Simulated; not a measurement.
Bonds to the group Y in adamantane-like cage (HGe)3(YGe)O6. Gas-phase values, no solvent. Each species was relaxed from one start; no search for lower structures was made at this level. Quantity: electronic energy of homolysis of the metal–ligand bond (relaxed doublet parts, no counterpoise, zero-point or spin–orbit term). Level 1: PBE-D3(BJ)/def2-SVP // PBE0-D3(BJ)/def2-SVP. Level 2: B3LYP-D3(BJ)/def2-SVP // PBE0-D3(BJ)/def2-SVP. B3LYP has the VWN-RPA correlation part, as in Gaussian. In def2-SVP the basis set superposition error makes bonds too strong.

```json
[
 {"case": "benzyl: adamantane-like cage (HGe)3(benzylGe)O6", "level 1 (kcal/mol)": "73.4", "level 2 (kcal/mol)": "74.1"},
 {"case": "trifluoromethyl: adamantane-like cage (HGe)3(trifluoromethylGe)O6", "level 1 (kcal/mol)": "76.2", "level 2 (kcal/mol)": "76.4"},
 {"case": "cyclopentyl: adamantane-like cage (HGe)3(cyclopentylGe)O6", "level 1 (kcal/mol)": "79.8", "level 2 (kcal/mol)": "withheld"},
 {"case": "isopropyl: adamantane-like cage (HGe)3(isopropylGe)O6", "level 1 (kcal/mol)": "81.0", "level 2 (kcal/mol)": "81.8"},
 {"case": "ethyl: adamantane-like cage (HGe)3(ethylGe)O6", "level 1 (kcal/mol)": "84.8", "level 2 (kcal/mol)": "84.9"},
 {"case": "n-butyl: adamantane-like cage (HGe)3(n-butylGe)O6", "level 1 (kcal/mol)": "85.2", "level 2 (kcal/mol)": "85.5"},
 {"case": "but-3-enyl: adamantane-like cage (HGe)3(but-3-enylGe)O6", "level 1 (kcal/mol)": "85.5", "level 2 (kcal/mol)": "85.8"}
]
```

**Question.** Fit level 2 = a + b·x to the 6 complete rows by least squares, with x = level 1 in kcal/mol. Give a, b and the rms residual, and predict the withheld value.

**Answer.** Means of the 6 rows: x̄ = 81.017, ȳ = 81.417 kcal/mol. Σ(x − x̄)² = 133.13 and Σ(x − x̄)(y − ȳ) = 129.8, so b = 0.975 and a = ȳ − b·x̄ = 2.43 kcal/mol. The rms residual is 0.23 kcal/mol. At x = 79.8 the line gives 80.2 kcal/mol. The run for cyclopentyl: adamantane-like cage (HGe)3(cyclopentylGe)O6 gave 80.8 kcal/mol, so the line is off by 0.6 kcal/mol, more than twice the rms residual.

Codes: unnamed code.
